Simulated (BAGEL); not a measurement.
**singlet SiH+, step by step**

We compute a single-point energy (singlet SiH+, HF/6-31G*), then the energy (doublet SiH, NEVPT2(3,3)/6-31G*), then the energy (doublet SiH, CASPT2(3,3)/6-31G*) of HSi. 

The results are computed with BAGEL 1.2.2.

## 1. The molecule

The species is SiH+ (2 atoms), meant as a singlet with charge +1. SMILES of the parent species: `[SiH]`. The Si1–H2 distance was set to 2.910 Å, away from the relaxed value. That shape belongs to the parent species and isn't relaxed for this state.

## 2. The energy at HF/6-31G(d) (density fitting with svp-jkfit, spherical functions) (run 1)

File input.json:

```json
{ "bagel": [

{
  "title": "molecule",
  "basis": "6-31gs.json",
  "df_basis": "svp-jkfit",
  "angstrom": false,
  "geometry": [
    { "atom": "Si", "xyz": [     0.00000000,     0.00000000,    -2.61946276 ] },
    { "atom": "H", "xyz": [     0.00000000,     0.00000000,     2.88020718 ] }
  ]
},

{ "title": "hf", "charge": 1 },

{ "title": "print", "file": "orbitals.molden", "orbitals": true }

]}
```

The basis set 6-31G* is read from a file made from the Basis Set Exchange's data (not shown).

Command:

```console
$ BAGEL_NUM_THREADS=1 BAGEL input.json > input.out
```

Standard output:

```text
* using 1 threads per process

  ===============================================================
  ===============================================================

  *** Geometry ***

  { "atom" : "Si", "xyz" : [      0.000000,      0.000000,     -2.619463 ] },
  { "atom" : "H", "xyz" : [      0.000000,      0.000000,      2.880207 ] },

  Number of auxiliary basis functions:      146

  Since a DF basis is specified, we compute 2- and 3-index integrals:
    o Being stored without compression. Storage requirement is 0.000 GB

  Number of basis functions:       20
  Number of electrons      :       15

    * METHOD: MOLECULE                             0.03

  *** RHF ***

  === Nuclear Repulsion ===
     2.5456073097

      * DIIS with orbital gradients will be used.

  === RHF iteration (6-31gs.json) ===
      0       -288.82432214          0.02784270           0.00
      1       -288.94096758          0.01852851           0.00
      2       -288.97647823          0.00291066           0.00
      3       -288.97733838          0.00033900           0.00
      4       -288.97735564          0.00007920           0.00
      5       -288.97735633          0.00000388           0.00
      6       -288.97735634          0.00000049           0.00
      7       -288.97735634          0.00000006           0.00
      8       -288.97735634          0.00000001           0.00
    * SCF iteration converged.

    * Permanent dipole moment:
           (   -0.000000,     0.000000,    -0.020405) a.u.

    * METHOD: HF                                   0.05

    * METHOD: PRINT                                0.00

  ===============================================================
```

Run time: 0.24 s. Hardware: 1 thread of Intel Xeon Platinum 8259CL at 2.50GHz (Skylake/Cascade Lake), shared host.

## 3. Doublet neutral SiH: the energy at NEVPT2(3,3)/6-31G(d) (density fitting with svp-jkfit, spherical functions) (run 2)

File job.json:

```json
{ "bagel" : [

{
  "title" : "molecule",
  "basis" : "6-31gs.json",
  "df_basis" : "svp-jkfit",
  "geometry" : [
    { "atom" : "Si", "xyz" : [  0.00000000,  0.00000000, -2.61946276 ] },
    { "atom" : "H", "xyz" : [  0.00000000,  0.00000000,  2.88020718 ] }
  ]
},
{ "title" : "hf", "charge" : 1 },
{ "title" : "casscf", "nstate" : 1, "nact" : 3, "nclosed" : 6, "nspin" : 1, "active" : [7, 8, 10], "maxiter" : 200, "natocc" : "true" },
{
  "title" : "nevpt2",
  "nstate" : 1,
  "nact" : 3,
  "nclosed" : 6,
  "nspin" : 1,
  "active" : [7, 8, 10],
  "maxiter" : 200,
  "natocc" : "true",
  "ncore" : 5
},
{ "title" : "print", "file" : "orbitals.molden", "orbitals" : "true" }

]}
```

The basis set 6-31G* is read from a file made from the Basis Set Exchange's data (not shown).

Command:

```console
$ BAGEL_NUM_THREADS=1 BAGEL job.json > job.out
```

Standard output:

```text
* using 1 threads per process

  ===============================================================
  ===============================================================

  *** Geometry ***

  { "atom" : "Si", "xyz" : [      0.000000,      0.000000,     -2.619463 ] },
  { "atom" : "H", "xyz" : [      0.000000,      0.000000,      2.880207 ] },

  Number of auxiliary basis functions:      146

  Since a DF basis is specified, we compute 2- and 3-index integrals:
    o Being stored without compression. Storage requirement is 0.000 GB

  Number of basis functions:       20
  Number of electrons      :       15

    * METHOD: MOLECULE                             0.03

  *** RHF ***

  === Nuclear Repulsion ===
     2.5456073097

      * DIIS with orbital gradients will be used.

[... 6 lines left out ...]
    * SCF iteration converged.
[... 1 line left out ...]
    * Permanent dipole moment:
[... 28 lines left out ...]
    * Second-order optimization converged. *
[... 10 lines left out ...]
     * ci vector, state   0, <S^2> = 0.7500
       2a.    -0.8602814192
       .a2    -0.4331974912
       aba    -0.2194778854
       aab    -0.1097389427
       baa    -0.1097389427

    * METHOD: CASSCF                               0.08

    * freezing 5 orbitals

  === DF-NEVPT2 calculation ===

    * 3-index integral transformation done
    * assembly done

      NEVPT2 correlation energy:   -0.0435474422      0.00

          (+0)     -0.0125892566
          (+0)'    -0.0130673178
          (+1)     -0.0016586269
          (+1)'    -0.0001267354
          (+2)     -0.0002950173
          (-1)     -0.0125164902
          (-1)'    -0.0005896221
          (-2)     -0.0027043760

      NEVPT2 total energy:       -289.3825283191

    * METHOD: NEVPT2                               0.01

    * METHOD: PRINT                                0.00

  ===============================================================
```

Wall time 0.38 s (1 thread of Intel Xeon Platinum 8259CL at 2.50GHz (Skylake/Cascade Lake), shared host).

## 4. Doublet neutral SiH: the energy at CASPT2(3,3)/6-31G(d) (density fitting with svp-jkfit, spherical functions) (run 3)

File caspt2.json:

```json
{ "bagel": [

{
  "title": "molecule",
  "basis": "6-31gs.json",
  "df_basis": "svp-jkfit",
  "angstrom": false,
  "geometry": [
    { "atom": "Si", "xyz": [  0.00000000,  0.00000000, -2.61946276 ] },
    { "atom": "H", "xyz": [  0.00000000,  0.00000000,  2.88020718 ] }
  ]
},
{ "title": "hf", "charge": 1 },
{ "title": "casscf", "nstate": 1, "nact": 3, "nclosed": 6, "nspin": 1, "active": [7, 8, 10], "maxiter": 200, "natocc": true },
{ "title": "print", "file": "orbitals.molden", "orbitals": true },
{ "title": "smith", "method": "caspt2", "ms": true, "xms": true, "sssr": true, "shift": 0.2, "shift_imag": true, "ncore": 5 }

]}
```

The basis set 6-31G* is read from a file made from the Basis Set Exchange's data (not shown).

Command:

```console
$ BAGEL_NUM_THREADS=1 BAGEL caspt2.json > caspt2.out
```

Standard output:

```text
* using 1 threads per process

  ===============================================================
  ===============================================================

  *** Geometry ***

  { "atom" : "Si", "xyz" : [      0.000000,      0.000000,     -2.619463 ] },
  { "atom" : "H", "xyz" : [      0.000000,      0.000000,      2.880207 ] },

  Number of auxiliary basis functions:      146

  Since a DF basis is specified, we compute 2- and 3-index integrals:
    o Being stored without compression. Storage requirement is 0.000 GB

  Number of basis functions:       20
  Number of electrons      :       15

    * METHOD: MOLECULE                             0.03

  *** RHF ***

  === Nuclear Repulsion ===
     2.5456073097

      * DIIS with orbital gradients will be used.

[... 6 lines left out ...]
    * SCF iteration converged.
[... 1 line left out ...]
    * Permanent dipole moment:
[... 28 lines left out ...]
    * Second-order optimization converged. *
[... 10 lines left out ...]
     * ci vector, state   0, <S^2> = 0.7500
[... 19 lines left out ...]
    * Zeroth order energy : state  0       -0.5010583238
[... 4 lines left out ...]
       #      aibj      arbs      arbi      airj      risj      airs      arst      rist         Etot      error   time
[... 2 lines left out ...]
       0  -0.01237  -0.00365  -0.01349  -0.00181  -0.00047  -0.01278  -0.00082  -0.00019   -0.0455827  0.0015919   0.01
       1  -0.01238  -0.00366  -0.01350  -0.00181  -0.00048  -0.01282  -0.00083  -0.00020   -0.0456670  0.0001653   0.01
       2  -0.01238  -0.00366  -0.01350  -0.00181  -0.00048  -0.01282  -0.00083  -0.00020   -0.0456681  0.0000191   0.01
       3  -0.01238  -0.00366  -0.01350  -0.00181  -0.00048  -0.01282  -0.00083  -0.00020   -0.0456681  0.0000021   0.01
       4  -0.01238  -0.00366  -0.01350  -0.00181  -0.00048  -0.01282  -0.00083  -0.00020   -0.0456681  0.0000002   0.01

      ------------------------------------------------------------------------------------------------------------------

    * CASPT2 energy : state  0     -289.3855635576
        w/o shift correction       -289.3846489920
        reference weight              0.9703938379

    * METHOD: SMITH                                0.05

  ===============================================================
```

It took 0.4 s on 1 thread of Intel Xeon Platinum 8259CL at 2.50GHz (Skylake/Cascade Lake), shared host.

## 5. What came out

| quantity | value |
| --- | --- |
| run 1, HF/6-31G*: total energy | -288.97736 Eh |
| run 1, HF/6-31G*: HOMO energy | -14.36 eV |
| run 1, HF/6-31G*: LUMO energy | -7.06 eV |
| run 1, HF/6-31G*: HOMO–LUMO gap | 7.30 eV |
| doublet neutral SiH, run 2: total energy | -289.38253 Eh |
| doublet neutral SiH, run 3: total energy | -289.38556 Eh |
